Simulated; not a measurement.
# C3H2ClF (SMILES FC1=CC1Cl): MP2/def2-SVP

Aim: the vertical singlet–triplet gap of C3H2ClF at MP2/def2-SVP, from 2 runs. 

Program for the calculation: unnamed code.

70 further runs of the same task are left out: 70 set aside as unsound or not needed. Runs told in other sessions of the task aren't counted.

## 1. The system as given

C3H2ClF: 7 atoms, total charge 0, spin state singlet. As SMILES, `FC1=CC1Cl`. The coordinates come from a PBE0-D4/def2-TZVP relaxation.

Bond lengths: F1–C2 1.299 Å, C2–C3 1.288 Å, C2–C4 1.439 Å, C3–C4 1.503 Å, C4–Cl5 1.797 Å, C3–H6 1.075 Å, C4–H7 1.086 Å. Some angles: F1–C2–C3 149.0°, F1–C2–C4 144.3°, C3–C2–C4 66.6°, C2–C3–C4 61.5°, C2–C4–C3 51.9°, C2–C4–Cl5 120.4°, C3–C4–Cl5 119.9°, C2–C3–H6 154.3°, C4–C3–H6 144.1°, C2–C4–H7 124.6°.

## 2. The energy at MP2/def2-SVP

The input, job.yaml:

```yaml
crystal:
  periodic: [false, false, false]
  atoms:
    - {symbol: F, position_ang: [0.416000, -2.094500, -0.334400]}
    - {symbol: C, position_ang: [0.254800, -0.851400, 0.006900]}
    - {symbol: C, position_ang: [0.154700, 0.033300, 0.937200]}
    - {symbol: C, position_ang: [0.000700, 0.474100, -0.491600]}
    - {symbol: Cl, position_ang: [-1.623600, 0.912000, -1.122900]}
    - {symbol: H, position_ang: [0.123900, 0.365700, 1.959300]}
    - {symbol: H, position_ang: [0.734800, 1.092800, -1.000200]}
basis:
  gaussian: {orbitals: def2-SVP}
correlation: {method: mp2, frozen_orbitals: {C: 1, Cl: 5, F: 1, H: 0}}
accuracy: high
```

Run with:

```sh
$ dft run job.yaml --threads 1 --pin off --max-ram 2610MiB --events-out events.jsonl --progress --plain --runs-dir runs
```

The log of the run:

```text
Warning: RAYON_NUM_THREADS=1 ignored (pool sized by the plan → 1); use --threads N
Functional definition: HF
  name "HF"
  exchange = exact_x
  correlation = 0
1846 factors; integrals over basis functions are off by at most 3.8e-9 eV
mean field evaluation 1: about -18318.8861 eV, gradient 2.5e1 eV
mean field evaluation 2: about -18319.0014 eV, gradient 2.5e1 eV
mean field evaluation 4: about -18320.7375 eV, gradient 3.6e0 eV
mean field evaluation 8: about -18320.7817 eV, gradient 1.9e-1 eV
mean field evaluation 16: about -18320.7820 eV, gradient 7.6e-9 eV
mean field -18320.78200704 eV, -673.2763204866 hartree, gradient 7.6e-9 eV, S^2 0.000000; 0 other end points of the search recorded, 0 dependent functions left out
9 core orbitals not correlated: weight in the atoms' cores, before any rotation towards them, 1.000 or more for the frozen orbitals, at most 0.000 for the correlated occupied ones
reference -18320.78200704 eV, -673.2763204866 hartree; 14, 14 occupied and 61, 61 virtual orbitals, 1846 factors
second order -19.21254715 eV of doubles, -0.00000000 eV of singles
Total energy: -18339.99455419 eV, -673.9823685715 hartree
```

Run time: 1.6 s. Hardware: 1 thread of Intel Xeon 6975P-C (Granite Rapids), shared host; peak memory 0.23 GiB.

## 3. The triplet at the same level

The input, in.yaml:

```yaml
basis:
  gaussian: {orbitals: def2-SVP}
crystal:
  periodic: [false, false, false]
  atoms:
    - {symbol: F, position_ang: [0.416000, -2.094500, -0.334400]}
    - {symbol: C, position_ang: [0.254800, -0.851400, 0.006900]}
    - {symbol: C, position_ang: [0.154700, 0.033300, 0.937200]}
    - {symbol: C, position_ang: [0.000700, 0.474100, -0.491600]}
    - {symbol: Cl, position_ang: [-1.623600, 0.912000, -1.122900]}
    - {symbol: H, position_ang: [0.123900, 0.365700, 1.959300]}
    - {symbol: H, position_ang: [0.734800, 1.092800, -1.000200]}
accuracy: high
magnetization: {spin_polarized: true, initial_magnetization: 2}
correlation: {method: mp2, frozen_orbitals: {C: 1, Cl: 5, F: 1, H: 0}}
```

Run with:

```sh
$ dft run in.yaml --threads 1 --pin off --max-ram 2610MiB --events-out events.jsonl --progress --plain --runs-dir runs
```

The log of the run:

```text
Warning: RAYON_NUM_THREADS=1 ignored (pool sized by the plan → 1); use --threads N
[... 4 set-up lines as earlier in the session ...]
1846 factors; integrals over basis functions are off by at most 3.8e-9 eV
mean field evaluation 1: about -18313.3215 eV, gradient 1.8e1 eV
mean field evaluation 2: about -18313.4487 eV, gradient 1.8e1 eV
mean field evaluation 4: about -18316.3071 eV, gradient 3.6e0 eV
mean field evaluation 8: about -18316.6121 eV, gradient 4.7e-1 eV
mean field evaluation 16: about -18316.6206 eV, gradient 6.9e-7 eV
mean field -18316.62058092 eV, -673.1233908975 hartree, gradient 2.7e-8 eV, S^2 2.038641; 0 other end points of the search recorded, 0 dependent functions left out
9 core orbitals not correlated: weight in the atoms' cores, before any rotation towards them, 1.000 or more for the frozen orbitals, at most 0.000 for the correlated occupied ones
reference -18316.62058092 eV, -673.1233908975 hartree; 15, 13 occupied and 60, 62 virtual orbitals, 1846 factors
second order -17.88859790 eV of doubles, -0.00000000 eV of singles
Total energy: -18334.50917882 eV, -673.7807847451 hartree
```

Run time: 2.1 s. Hardware: 1 thread of Intel Xeon 6975P-C (Granite Rapids), shared host; peak memory 0.3 GiB.

## 4. Results

Level: MP2/def2-SVP, 9 core orbitals frozen.

```
                                            quantity          value
                               singlet: total energy  -673.98237 Eh
singlet: correlation energy (9 core orbitals frozen)     -706.0 mEh
                               triplet: total energy  -673.78078 Eh
triplet: correlation energy (9 core orbitals frozen)     -657.4 mEh
          triplet: ⟨S²⟩ of the reference determinant          2.039
    vertical energy of the triplet above the singlet       5.485 eV
```

What this shows: At this shape the triplet lies 5.49 eV (126 kcal/mol) above the singlet.
